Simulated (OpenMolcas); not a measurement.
# SiCl2 (SMILES Cl[Si]Cl): UHF/STO-3G

Wanted: the energy of SiCl2. 

The calculation is run with OpenMolcas 26.06.

**1. The structure to begin with**

The species is SiCl2 (3 atoms), meant as a singlet with charge 0. As SMILES, `Cl[Si]Cl`. The Si1–Cl3 distance was set to 3.078 Å, away from the relaxed value. At this shape the atoms don't form one bonded unit as the SMILES string has it.

Bond lengths: Si1–Cl2 2.052 Å. A long bond or contact: Si1–Cl3 3.078 Å.

**2. A single-point energy at UHF/STO-3G**

Contents of struct.xyz:

```xyz
3

Si     0.801089    -0.023370    -1.516640
Cl     2.377579    -0.035360    -0.203220
Cl    -1.586770     0.025890     0.425270
```

Contents of step1.input:

```
>>> EXPORT MOLCAS_PRINT=2

&GATEWAY
  BasLib
  $CurrDir
  Coord
  struct.xyz
  Basis
  STO-3G
  Group
  NoSym

&SEWARD

&SCF
  UHF
  Scramble
  0.25
  PrOrbitals
  1 1
```

The basis set STO-3G is read from a file made from the Basis Set Exchange's data (not shown).

On the command line:

```console
$ export MOLCAS_MEM=1860
$ pymolcas step1.input > step1.log
```

What it wrote:

```text
--- Start Module: gateway ---
[...]
--- Stop Module: gateway /rc=_RC_ALL_IS_WELL_ ---
--- Start Module: seward ---
[...]
      Basis functions           27
--- Stop Module: seward /rc=_RC_ALL_IS_WELL_ ---
--- Start Module: scf ---
[...]
       Convergence after  20 Iterations
[...]
::    Total SCF energy                              -1194.7167229255
[...]
      Total spin, S                                     0.0000000000
[...]
      Total electronic charge=   48.000000
      Total            charge=   -0.000000
[...]
      Dipole Moment (debye):
      Origin of the operator (angstrom)=    0.5113   -0.0101   -0.3540
                   X=  5.1476E+00               Y= -1.2368E-01               Z= -6.3973E+00           Total=  8.2121E+00
      Quadrupole Moment (debye*angstrom):
[...]
--- Stop Module: scf /rc=_RC_ALL_IS_WELL_ ---
[...]
```

Wall time 2 s (1 thread of Arm Neoverse V1, shared host); peak memory 0.37 GiB.

**3. Outcome**

Level: UHF/STO-3G.

```
     quantity           value
 total energy  -1194.71672 Eh
dipole moment          8.21 D
  HOMO energy        -6.36 eV
  LUMO energy         1.98 eV
HOMO–LUMO gap         8.33 eV
```

The run may have ended on a state above the lowest. Mulliken charges run from -0.61 on Cl3 to +0.93 on Si1; they depend strongly on the basis.
